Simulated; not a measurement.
**Surface energy of the (100) face of fcc Au at several levels of theory**

No measured value is used here.

| level (code) | value (J/m²) |
|---|---|
| LDA | 1.37 |
| PBE | 0.88 |
| PBEsol | 1.20 |

Density-functional levels without +SOC have no spin–orbit coupling. Computed faces are unreconstructed. Each level is taken at its own relaxed cell. The program's density-functional and Hartree–Fock values are scalar-relativistic unless marked +SOC, with PAW data made under PBE.

The program is an electronic-structure code.
